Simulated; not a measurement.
Reaction: CHN (methanidylidyneazanium, SMILES [C-]#[NH+]) → CN (SMILES [C-]#[N+], doublet) + H (doublet) (the H-N bond breaks)
Each species at its own B3LYP-D3(BJ)/def2-TZVP minimum.

Property: bond dissociation energy (0 K, harmonic B3LYP-D3(BJ) zero-point energies), in kcal/mol. UHF or UKS for unpaired electrons; spin-orbit terms are left out. CBS(X,Y): correlation extrapolated as X^-3, Hartree-Fock from the larger set (Q,5: extrapolated as (X+1)exp(-9√X)). A bracket is a step between two methods taken in the basis named. The functionals are non-relativistic, so their differences from the coupled-cluster value include any scalar relativity. '+ core + X2C': CCSD(T) terms for core correlation (cc-pwCVTZ) and scalar relativity (cc-pVTZ-DK). Where a partner has so few electrons that a lower coupled-cluster level is exact, that level stands in. The UHF reference of CN ([C-]#[N+], doublet) is spin-contaminated (<S^2> up to 0.37 over the pure value in the sets run).

CCSD(T)/CBS(cc-pVQZ,cc-pV5Z) + [CCSDT(Q) - CCSD(T)]/cc-pVQZ + [CCSDTQ - CCSDT(Q)]/cc-pVDZ + core + X2C gives 110.2 kcal/mol.

Task: What does PBE/def2-TZVPD give here, and how do the other levels compare?

Result: PBE gives 107.0 kcal/mol, 3.2 kcal/mol below it. Differences of the others: r2SCAN/def2-TZVPD -1.8; B3LYP/def2-TZVPD 2.7; PBE0/def2-TZVPD 1.5; wB97M-V/def2-TZVPD 8.2; CCSD(T)/CBS(cc-pVQZ,cc-pV5Z) + core + X2C 1.7 kcal/mol.
